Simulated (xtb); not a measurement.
Someone meant to run GFN2-xTB run with xtb on CH$_{2}$Cl$_{2}$, triplet, at the geometry of the source list (a higher spin typed on purpose: for a closed-shell molecule this is an excited state).

Input for xtb:
```
$ xtb mol.xyz --gfn 2 --chrg 0 --uhf 2 --json

# file mol.xyz
4

Cl   -1.44920000    0.86250000   -0.04120000
C    -0.00220000   -0.15550000    0.00900000
Cl    1.47330000    0.81980000   -0.05570000
H    -0.00570000   -0.71150000    0.94580000
H    -0.01620000   -0.81530000   -0.85780000
```

It wrote (shortened):

```
   ID    Z sym.   atoms
    1   17 Cl     1, 3
    2    6 C      2
    3    1 H      4

           -------------------------------------------------
          |                Calculation Setup                |
           -------------------------------------------------

           -------------------------------------------------
          |                 G F N 2 - x T B                 |
           -------------------------------------------------

          ...................................................
          :                      SETUP                      :
          :.................................................:
          :  # basis functions                  25          :
          :  # atomic orbitals                  23          :
          :  # shells                            9          :
          :  # electrons                        19          :
          :  max. iterations                   250          :
          :  Hamiltonian                  GFN2-xTB          :
          :  restarted?                      false          :
          :  GBSA solvation                  false          :
          :  PC potential                    false          :
          :  electronic temp.          300.0000000     K    :
          :  accuracy                    1.0000000          :
          :  -> integral cutoff          0.2500000E+02      :
          :  -> integral neglect         0.1000000E-07      :
          :  -> SCF convergence          0.1000000E-05 Eh   :
          :  -> wf. convergence          0.1000000E-03 e    :
          :  Broyden damping             0.4000000          :
          :  net charge                          0          :
          :  unpaired electrons                  2          :
          ...................................................

 iter      E             dE          RMSdq      gap      omega  full diag
   1    -11.6748255 -0.116748E+02  0.439E+00    4.86       0.0  T
   2    -11.6824775 -0.765210E-02  0.253E+00    5.11       1.0  T
   3    -11.6844059 -0.192838E-02  0.176E+00    4.94       1.0  T
   4    -11.6885285 -0.412252E-02  0.153E-01    5.03       1.0  T
   5    -11.6884480  0.804915E-04  0.181E-01    5.02       1.0  T
   6    -11.6885651 -0.117094E-03  0.520E-02    5.04       1.0  T
   7    -11.6885719 -0.683978E-05  0.198E-02    5.03       2.5  T
   8    -11.6885723 -0.377729E-06  0.123E-02    5.04       4.1  T
   9    -11.6885726 -0.328477E-06  0.172E-03    5.04      29.0  T
[...]
         :: total energy             -11.663559241665 Eh    ::
[...]
        20                          0.0023500               0.0639
        21                          0.1146223               3.1190
       ...                                ...                  ...
        23                          0.1722458               4.6870
      -------------------------------------------------------------
                  HL-Gap            0.1851719 Eh            5.0388 eV
             Fermi-level           -0.3474943 Eh           -9.4558 eV

     #   Z          covCN         q      C6AA      α(0)
     1  17 Cl       1.014    -0.068   101.283    15.397
     2   6 C        2.702     0.032    27.271     8.547
     3  17 Cl       1.014    -0.068   101.282    15.397
     4   1 H        0.925     0.104     1.748     2.068

 Mol. C6AA /au·bohr⁶  :        711.143705
 Mol. C8AA /au·bohr⁸  :      26461.191784
 Mol. α(0) /au        :         41.408548

Wiberg/Mayer (AO) data.
largest (>0.10) Wiberg bond orders for each atom

 ---------------------------------------------------------------------------
     #   Z sym  total        # sym  WBO       # sym  WBO       # sym  WBO
 ---------------------------------------------------------------------------
     1  17 Cl   1.282 --     2 C    1.167     3 Cl   0.103
     2   6 C    3.299 --     3 Cl   1.167     1 Cl   1.167     4 H    0.965
     3  17 Cl   1.282 --     2 C    1.167     1 Cl   0.103
     4   1 H    0.988 --     2 C    0.965
 ---------------------------------------------------------------------------

Topologies differ in total number of bonds
Writing topology from bond orders to xtbtopo.mol

molecular dipole:
                 x           y           z       tot (Debye)
 q only:       -0.004      -0.365       0.199
   full:        0.001      -0.060       0.337       0.869
molecular quadrupole (traceless):
                xx          xy          yy          xz          yz          zz
 q only:       -1.124       0.018       0.199       0.005      -0.346       0.925
  q+dip:       -1.147       0.013       0.033      -0.001      -0.862       1.114
   full:       -0.564       0.005      -0.023      -0.002      -0.529       0.588

           -------------------------------------------------
          | TOTAL ENERGY              -11.663559241665 Eh   |
          | GRADIENT NORM               0.054052084797 Eh/α |
          | HOMO-LUMO GAP               5.038784157027 eV   |
           -------------------------------------------------

normal termination of xtb
```

Problem. Find the mistake and give the fix.

Solution. The first line of the XYZ file counts one atom too few. xtb drops the last H and computes the CHCl$_{2}$ radical (4 atoms, 19 electrons), filled as a doublet despite `--uhf 2`. The run ends without an error, but with the energy of a different molecule: -11.66356 Eh against -12.01932 Eh for the correct input (223.2 kcal/mol). Signs: gap 5.04 eV in place of 1.30 eV; gradient norm 0.054 Eh/bohr in place of 0.129 Eh/bohr. Mend: give the true count.
```diff
 # file mol.xyz
-4
+5
```
